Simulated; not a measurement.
HgS (P3₂21, No. 154), treated with PBE (PAW).

Run with plane-wave cutoff 520 eV, 12×12×4 k mesh (along the axes of the cell as run), Fermi–Dirac smearing 0.01 eV, scalar-relativistic PAW data made under PBE.

Shape and atoms are relaxed at each volume.

The direct gap at Γ against volume; x = 100 ln(V/28.066 Å³). One gap is withheld.

```tsv
V (Å³/atom)	x	gap (eV)
26.943	-4.08	1.747
27.504	-2.02	1.808
28.066	0.00	1.864
28.627	1.98	1.917
29.188	3.92	?
```

Question: Fit a straight line to the rows shown, give the volume deformation potential and predict the withheld gap.

Answer: Means of the 4 rows: x̄ = -1.030, ȳ = 1.8340 eV. Σ(x − x̄)(y − ȳ) = 0.5718 and Σ(x − x̄)² = 20.404, so the slope is 0.0280 eV per unit of x, and dE_g/d ln V = 2.8 eV. At x = 3.92: 1.8340 + (0.0280) × (3.92 − (-1.030)) = 1.973 eV. The run gives 1.966 eV, 0.007 eV below the line, as the curve bends the same way over all rows.

Spin–orbit coupling is not included.

Note: this is cinnabar, whose Hg–S chains are held together partly by dispersion, which PBE lacks. The relaxed cell (28.066 Å³/atom) is therefore much larger than the published one (23.549 Å³/atom), and all volumes in the table lie above the latter.
